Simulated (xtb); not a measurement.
F (SMILES [F-]), charge -1, singlet. Base run: GFN2-xTB (xtb 6.7.1).

Input for xtb:
```
$ xtb mol.xyz --gfn 2 --chrg -1 --uhf 0 --json

# file mol.xyz
1

F      0.00000000     0.00000000     0.00000000
```

Each row names what was changed in the base input (with any setting that the change needs).

| change | ΔE vs base (kcal/mol) | SCF cycles | outcome |
|---|---|---|---|
| base | 0.000 | 40 | converged |
| charge = 1; multiplicity = 1 | 753.8 | 40 | converged |
| charge = 0; multiplicity = 2 | 182.2 | 3 | converged |
| charge = -2; multiplicity = 2 | - | - | input refused |

All states are at the same geometry, so the differences are vertical. In GFN-xTB differences between charges lack an empirical shift and aren't ionisation energies, and spin states lack spin polarisation.

- charge = -2; multiplicity = 2: ended with `-1- scf: Not enough basis functions for filling orbitals`
